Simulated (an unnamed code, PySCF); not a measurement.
Molecule: C4H8, net charge 0, singlet state. SMILES: C/C=C/C
Geometry from a B3LYP-D3(BJ)/def2-TZVP (unnamed code) optimisation:
```xyz
12

C     -1.9511     0.1325    -0.0440
C     -0.5069     0.2933     0.3131
C      0.5069    -0.2933    -0.3131
C      1.9511    -0.1325     0.0440
H     -2.0781    -0.5365    -0.8965
H     -2.4059     1.0950    -0.2963
H     -2.5235    -0.2738     0.7952
H     -0.2899     0.9466     1.1559
H      0.2899    -0.9466    -1.1559
H      2.0781     0.5365     0.8965
H      2.5235     0.2738    -0.7952
H      2.4059    -1.0950     0.2963
```

Wanted: enthalpy of formation at 298 K, in kcal/mol. Terms: UHF or UKS for open shells; dispersion terms only where a functional's name holds one; no spin-orbit coupling; non-relativistic; six Cartesian d functions in 6-31G* and its kin unless marked 5d. First-principles rows: single points at B3LYP-D3(BJ) geometries (unnamed code), with unscaled harmonic terms from B3LYP/6-31G* at its own minima, enthalpies of formation by atomisation with measured atoms.

```json
[
 {"species": "C/C=C/C", "coefficient": "+1", "E at B3LYP/6-31G* (unnamed code), Eh": "-157.22669", "E at M06-2X/def2-TZVPD (PySCF), Eh": "-157.19553", "H(298 K) - E, kcal/mol": "72.09"},
 {"species": "C atom", "coefficient": "-4", "E at B3LYP/6-31G* (unnamed code), Eh": "-37.84628", "E at M06-2X/def2-TZVPD (PySCF), Eh": "-37.84258", "H(298 K) - E, kcal/mol": "-"},
 {"species": "H atom", "coefficient": "-8", "E at B3LYP/6-31G* (unnamed code), Eh": "-0.50027", "E at M06-2X/def2-TZVPD (PySCF), Eh": "-0.49815", "H(298 K) - E, kcal/mol": "-"}
]
```

The atoms take no thermal term, since their enthalpies of formation at 0 K are used: the result is the sum of coefficient times E, plus the molecule's thermal term, plus number times (enthalpy of formation minus H(298) - H(0)) over the atoms. Measured values of the atoms (G2/97 table in ASE), kcal/mol:

| atom | number | enthalpy of formation of the gas at 0 K | H(298) - H(0) of the element's standard state |
|---|---|---|---|
| C | 4 | 169.98 | 0.25 |
| H | 8 | 51.63 | 1.01 |

Measured values: Active Thermochemical Tables 1.112 (ions: stationary electron), as tabulated in the package chemicals; they hold spin-orbit and core effects, anharmonicity.  Value to compare with, the measured value: -2.7 kcal/mol. 1 Eh = 627.5095 kcal/mol.

Problem. Work the quantity out at each level, and compare with the measured value.

Solution. 
- B3LYP/6-31G*: the sum of coefficient times E is -1.83941 Eh, or -1154.25 kcal/mol; the thermal terms add 72.09; the atoms' measured terms add 1083.88. Result: 1.7 kcal/mol. Its error against the measured value is 4.4 kcal/mol.
- M06-2X/def2-TZVPD: the sum of coefficient times E is -1.84001 Eh, or -1154.62 kcal/mol; the thermal terms add 72.09; the atoms' measured terms add 1083.88. Result: 1.3 kcal/mol. Its error against the measured value is 4.0 kcal/mol.
